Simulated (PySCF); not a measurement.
# BH2F (SMILES BF) at 6 levels

Aim: a comparison of 6 runs (B3LYP/STO-3G, PBE/STO-3G, r2SCAN/STO-3G, MP2/STO-3G, NEVPT2(12,10)/STO-3G, UCCSD(T)/STO-3G) of BH2F. 

The results are computed with PySCF 2.14.0.

2 further runs of the same task are left out: 2 set aside as unsound or not needed.

## (1) Starting point

BH2F has 4 atoms, charge 0, and is taken as a singlet. As SMILES, `BF`. The B1–H4 distance was set to 1.796 Å, away from the relaxed value. At this shape a bond of the SMILES string is far longer than usual.

Bond lengths: B1–F2 1.317 Å, B1–H3 1.197 Å. Angles: F2–B1–H3 117.8°. A long bond or contact: B1–H4 1.796 Å.

## (2) A single-point energy at B3LYP/STO-3G (run 1)

File calc.py:

```python
from pyscf import gto, dft

mol = gto.Mole()
mol.atom = '''
B     -0.058052    -0.450835     0.366632
F      1.030448    -0.743535     1.047332
H     -1.043252    -1.095935     0.583632
H      0.034200     0.889600    -0.825600
'''
mol.spin = 0
mol.max_memory = 1860
mol.charge = 0
mol.basis = 'sto-3g'
mol.verbose = 4
mol.build()

ks = dft.RKS(mol)
ks.xc = 'b3lyp'
ks.conv_tol = 1e-10
ks.grids.level = 5
ks.kernel()
if not ks.converged:
    ks = ks.newton().run(ks.mo_coeff, ks.mo_occ)

energy = ks.e_tot
print('Final energy', energy)
```

Launch:

```bash
OMP_NUM_THREADS=1 python calc.py
```

The program printed:

```text
PySCF version 2.14.0

[... 68 lines left out ...]
converged SCF energy = -124.066252573962
Final energy -124.06625257396155
```

It took 1.4 s on 1 thread of Arm Neoverse V2, shared host; peak memory 0.17 GiB.

## (3) A single-point energy at PBE/STO-3G (run 2)

File calc.py:

```python
from pyscf import gto, dft

mol = gto.M(
    atom=[
    ('B', (-0.058052, -0.450835, 0.366632)),
    ('F', (1.030448, -0.743535, 1.047332)),
    ('H', (-1.043252, -1.095935, 0.583632)),
    ('H', (0.034200, 0.889600, -0.825600)),
],
    basis='sto-3g',
    max_memory=1860,
    charge=0,
    spin=0,
    verbose=4,
)

ks = dft.RKS(mol, xc='pbe')
ks.grids.level = 5
ks.conv_tol = 1e-10
ks.kernel()
if not ks.converged:
    ks = ks.newton().run(ks.mo_coeff, ks.mo_occ)

etot = ks.e_tot
print(f'total energy: {etot:.8f} hartree')
```

Launch:

```bash
OMP_NUM_THREADS=1 python calc.py
```

The program printed:

```text
PySCF version 2.14.0

[... 73 lines left out ...]
converged SCF energy = -123.927899282273
total energy: -123.92789928 hartree
```

Run time: 1.4 s. Hardware: 1 thread of Arm Neoverse V2, shared host; peak memory 0.17 GiB.

Run 3 isn't shown in full; the table further down has it.

## (4) The energy at MP2/STO-3G (run 4)

File job.py:

```python
from pyscf import gto, mp

mol = gto.M(
    atom=[
    ('B', (-0.058052, -0.450835, 0.366632)),
    ('F', (1.030448, -0.743535, 1.047332)),
    ('H', (-1.043252, -1.095935, 0.583632)),
    ('H', (0.034200, 0.889600, -0.825600)),
],
    max_memory=1860,
    verbose=3,
    basis='sto-3g',
)

mf = mol.RHF()
mf.conv_tol = 1e-10
mf.kernel()
if not mf.converged:
    mf = mf.newton().run(mf.mo_coeff, mf.mo_occ)

pt = mp.MP2(mf, frozen=2).run()
etot = pt.e_tot
print(f'total energy: {etot:.8f} hartree')
```

Launch:

```bash
OMP_NUM_THREADS=1 python job.py
```

The program printed:

```text
converged SCF energy = -123.478040029318
E(RMP2) = -123.558770415643  E_corr = -0.080730386324583
E(SCS-RMP2) = -123.565286515778  E_corr = -0.0872464864601489
total energy: -123.55877042 hartree
```

It took 0.56 s on 1 thread of Arm Neoverse V2, shared host; peak memory 0.12 GiB.

Run 5 isn't shown in full; the table further down has it.

## (5) A single-point energy at UCCSD(T)/STO-3G (run 6)

File job.py:

```python
from pyscf import gto, scf, cc

system = gto.Mole()
system.atom = '''
B     -0.109702    -0.851955     0.692834
F      1.947265    -1.405078     1.979171
H     -1.971461    -2.071017     1.102905
H      0.064629     1.681100    -1.560158
'''
system.unit = 'bohr'
system.spin = 0
system.charge = 0
system.max_memory = 1860
system.verbose = 3
system.basis = 'sto-3g'
system.build()

mf = scf.UHF(system)
mf.conv_tol = 1e-10
mf.kernel()
if not mf.converged:
    mf = mf.newton().run(mf.mo_coeff, mf.mo_occ)
for _ in range(3):
    mo, _, stable, _ = mf.stability(return_status=True)
    if stable:
        break
    mf.kernel(mf.make_rdm1(mo, mf.mo_occ))

mycc = cc.CCSD(mf, frozen=2)
mycc.kernel()
e_t = mycc.ccsd_t()
energy = mycc.e_tot + e_t
print('Final energy', energy)
```

Launch:

```bash
OMP_NUM_THREADS=1 python job.py
```

The program printed:

```text
converged SCF energy = -123.478040006269  <S^2> = 9.3960395e-12  2S+1 = 1
<class 'pyscf.scf.uhf.UHF'> wavefunction has an internal instability
converged SCF energy = -123.479441600819  <S^2> = 0.1659892  2S+1 = 1.2899445
<class 'pyscf.scf.uhf.UHF'> wavefunction is stable in the internal stability analysis
E(UCCSD) = -123.5884072487763  E_corr = -0.1089656479574246
UCCSD(T) correction = -0.00557006512906072
Final energy -123.59397731390537
```

It took 0.76 s on 1 thread of Arm Neoverse V2, shared host; peak memory 0.12 GiB.

## (6) All runs side by side

| run | level | integration grid | frozen core orbitals | energy (Eh) | dipole moment (D) of the reference | HOMO energy (eV) | LUMO energy (eV) | wall time |
| --- | --- | --- | --- | --- | --- | --- | --- | --- |
| 1 | B3LYP/STO-3G | 5 | – | -124.066253 | 0.89 | -5.13 | 2.02 | 1.4 s |
| 2 | PBE/STO-3G | 5 | – | -123.927899 | 1.05 | -3.87 | 1.04 | 1.4 s |
| 3 | r2SCAN/STO-3G | 5 | – | -124.022246 | 0.95 | -4.25 | 1.45 | 1.8 s |
| 4 | MP2/STO-3G | – | 2 | -123.558770 | 0.52 | -8.63 | 7.36 | 0.56 s |
| 5 | NEVPT2(12,10)/STO-3G | – | – | -123.595047 | 0.52 | -8.63 | 7.36 | 22 s |
| 6 | UCCSD(T)/STO-3G | – | 2 | -123.593977 | 0.41 | -8.27 | 7.15 | 0.76 s |

## (7) Results

| quantity | value |
| --- | --- |
| run 6: total energy | -123.59398 Eh |
| run 6: dipole moment (Hartree–Fock density) | 0.41 D |
| run 6: HOMO energy (Hartree–Fock orbitals) | -8.27 eV |
| run 6: LUMO energy (Hartree–Fock orbitals) | 7.15 eV |
| run 6: HOMO–LUMO gap (Hartree–Fock orbitals) | 15.42 eV |
| run 6: correlation energy (2 core orbitals frozen) | -114.5 mEh |
| run 6: (T) correction | -5.57 mEh |
| run 6: ⟨S²⟩ of the reference determinant | 0.166 |
| run 6: T1 diagnostic | 0.050 |

Over runs 1, 2, 3 the dipole moment (its size) runs from 0.89 D (B3LYP/STO-3G) to 1.05 D (PBE/STO-3G). Over runs 1, 2, 3 the HOMO–LUMO gap runs from 4.91 eV (PBE/STO-3G) to 7.16 eV (B3LYP/STO-3G). Totals of different functionals can't be ranked against each other. In runs 1, 2, 3, 4, 5, 6 the basis is minimal, so the values are rough. Spin contamination of the reference: run 6 ⟨S²⟩ = 0.17. All runs together took 28 s, the longest 22 s.
